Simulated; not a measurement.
Born–Oppenheimer molecular dynamics of BH4NO (7 atoms, charge 0, multiplicity 1). It starts from a relaxed structure.

Method: RKS revPBE-D4/def2-SVP.

| Item | Value |
| --- | --- |
| ensemble | NVE (velocity Verlet) |
| time step | 0.25 fs |
| steps asked | 166 |
| starting velocities drawn for | 400 K |
| masses | H 2.014 u |
| seed | 6980 |

Frames 0.5 fs apart, positions in Å, forces in eV/Å.

Velocities at 7.5 fs (Å/ps):

```
B -3.51 -3.83 -0.68
H 11.18 8.49 3.57
N 5.13 0.06 1.41
H 2.19 1.10 -0.87
H -12.56 7.13 -5.49
O -1.44 0.53 -1.32
H -6.22 -0.86 7.13
```

```xyz
7
Properties=species:S:1:pos:R:3:forces:R:3 time_fs=7.5 energy_less_start_eV=0.162 T=149
B 0.071 -0.048 -0.119 -2.56 -0.53 -0.17
H 0.003 0.590 0.912 -0.49 -0.08 0.33
N 1.298 0.015 -0.725 1.07 -0.47 -1.33
H 1.512 -0.411 -1.626 -0.04 -0.08 -0.09
H 2.038 0.607 -0.393 0.46 0.32 0.34
O -1.023 -0.751 -0.756 0.72 0.83 1.45
H -1.829 -0.721 -0.177 0.84 0.01 -0.52
7
Properties=species:S:1:pos:R:3:forces:R:3 time_fs=8 energy_less_start_eV=0.165 T=144
B 0.070 -0.050 -0.119 -2.35 -0.43 -0.15
H 0.009 0.594 0.914 -0.51 -0.14 0.25
N 1.301 0.015 -0.725 0.71 -0.66 -1.36
H 1.513 -0.411 -1.627 -0.03 -0.07 -0.08
H 2.033 0.611 -0.396 0.65 0.47 0.41
O -1.024 -0.751 -0.757 0.58 0.82 1.55
H -1.831 -0.721 -0.174 0.96 0.01 -0.62
7
Properties=species:S:1:pos:R:3:forces:R:3 time_fs=8.5 energy_less_start_eV=0.166 T=143
B 0.067 -0.052 -0.119 -2.11 -0.32 -0.14
H 0.013 0.598 0.916 -0.53 -0.21 0.17
N 1.304 0.015 -0.724 0.36 -0.81 -1.36
H 1.514 -0.410 -1.627 -0.02 -0.06 -0.07
H 2.027 0.615 -0.398 0.80 0.59 0.47
O -1.024 -0.750 -0.757 0.47 0.80 1.60
H -1.833 -0.722 -0.171 1.03 0.00 -0.68
7
Properties=species:S:1:pos:R:3:forces:R:3 time_fs=9 energy_less_start_eV=0.164 T=146
B 0.064 -0.054 -0.120 -1.83 -0.20 -0.12
H 0.017 0.601 0.919 -0.56 -0.27 0.08
N 1.307 0.015 -0.724 0.05 -0.92 -1.31
H 1.515 -0.410 -1.628 0.00 -0.05 -0.06
H 2.023 0.620 -0.399 0.89 0.67 0.50
O -1.025 -0.750 -0.757 0.40 0.77 1.61
H -1.833 -0.722 -0.169 1.04 0.00 -0.70
7
Properties=species:S:1:pos:R:3:forces:R:3 time_fs=9.5 energy_less_start_eV=0.159 T=155
B 0.060 -0.056 -0.120 -1.53 -0.07 -0.11
H 0.021 0.605 0.921 -0.58 -0.33 0.00
N 1.310 0.015 -0.724 -0.21 -0.98 -1.22
H 1.516 -0.410 -1.629 0.02 -0.04 -0.07
H 2.020 0.626 -0.400 0.92 0.69 0.51
O -1.026 -0.749 -0.757 0.37 0.73 1.58
H -1.832 -0.722 -0.169 1.01 0.00 -0.69
7
Properties=species:S:1:pos:R:3:forces:R:3 time_fs=10 energy_less_start_eV=0.151 T=167
B 0.057 -0.058 -0.121 -1.21 0.06 -0.10
H 0.023 0.608 0.924 -0.60 -0.39 -0.07
N 1.312 0.014 -0.724 -0.41 -0.98 -1.09
H 1.517 -0.410 -1.630 0.04 -0.03 -0.08
H 2.018 0.633 -0.400 0.88 0.66 0.48
O -1.026 -0.748 -0.757 0.38 0.69 1.51
H -1.830 -0.723 -0.169 0.92 -0.01 -0.64
7
Properties=species:S:1:pos:R:3:forces:R:3 time_fs=10.5 energy_less_start_eV=0.141 T=183
B 0.053 -0.061 -0.121 -0.88 0.19 -0.09
H 0.025 0.611 0.926 -0.62 -0.44 -0.14
N 1.315 0.013 -0.725 -0.55 -0.92 -0.93
H 1.518 -0.409 -1.631 0.07 -0.03 -0.09
H 2.017 0.640 -0.400 0.78 0.57 0.42
O -1.026 -0.748 -0.756 0.43 0.64 1.39
H -1.827 -0.723 -0.169 0.77 -0.01 -0.55
7
Properties=species:S:1:pos:R:3:forces:R:3 time_fs=11 energy_less_start_eV=0.131 T=198
B 0.048 -0.063 -0.122 -0.55 0.31 -0.08
H 0.026 0.613 0.929 -0.63 -0.49 -0.21
N 1.318 0.012 -0.726 -0.64 -0.81 -0.74
H 1.519 -0.409 -1.632 0.09 -0.02 -0.11
H 2.017 0.648 -0.399 0.63 0.43 0.33
O -1.026 -0.747 -0.755 0.52 0.58 1.23
H -1.822 -0.724 -0.171 0.59 -0.01 -0.44
7
Properties=species:S:1:pos:R:3:forces:R:3 time_fs=11.5 energy_less_start_eV=0.123 T=210
B 0.044 -0.065 -0.122 -0.21 0.44 -0.07
H 0.027 0.614 0.931 -0.65 -0.53 -0.26
N 1.320 0.011 -0.726 -0.69 -0.66 -0.52
H 1.521 -0.409 -1.633 0.11 -0.02 -0.12
H 2.017 0.657 -0.398 0.44 0.26 0.23
O -1.027 -0.745 -0.754 0.63 0.52 1.04
H -1.817 -0.724 -0.172 0.36 -0.01 -0.29
7
Properties=species:S:1:pos:R:3:forces:R:3 time_fs=12 energy_less_start_eV=0.120 T=215
B 0.040 -0.067 -0.123 0.13 0.56 -0.07
H 0.027 0.615 0.932 -0.66 -0.56 -0.31
N 1.323 0.010 -0.727 -0.70 -0.48 -0.31
H 1.522 -0.409 -1.634 0.13 -0.01 -0.14
H 2.018 0.666 -0.397 0.24 0.06 0.12
O -1.027 -0.744 -0.753 0.77 0.45 0.82
H -1.812 -0.725 -0.175 0.10 -0.01 -0.12
7
Properties=species:S:1:pos:R:3:forces:R:3 time_fs=12.5 energy_less_start_eV=0.121 T=213
B 0.035 -0.069 -0.123 0.45 0.67 -0.06
H 0.026 0.615 0.934 -0.67 -0.59 -0.35
N 1.325 0.009 -0.728 -0.70 -0.29 -0.10
H 1.524 -0.409 -1.635 0.15 0.00 -0.15
H 2.020 0.675 -0.395 0.03 -0.15 0.00
O -1.027 -0.743 -0.752 0.92 0.38 0.59
H -1.806 -0.725 -0.177 -0.18 -0.02 0.07
7
Properties=species:S:1:pos:R:3:forces:R:3 time_fs=13 energy_less_start_eV=0.128 T=203
B 0.031 -0.070 -0.124 0.77 0.78 -0.06
H 0.024 0.615 0.935 -0.67 -0.60 -0.37
N 1.327 0.008 -0.729 -0.68 -0.11 0.10
H 1.525 -0.409 -1.637 0.16 0.01 -0.15
H 2.021 0.684 -0.393 -0.17 -0.35 -0.11
O -1.027 -0.742 -0.750 1.06 0.30 0.34
H -1.801 -0.726 -0.179 -0.46 -0.02 0.25
```

Of the whole run (42 fs, mean temperature of the second half 189 K): The conserved energy stayed within 0.033 meV per atom of its start (net change 0.023 meV per atom), so the integration is sound. A run of 0.042 ps of so small a system gives no equilibrium averages.

The run took 5.1 min on 1 thread of Arm Neoverse N1, on a shared host, peak memory 0.1 GiB.
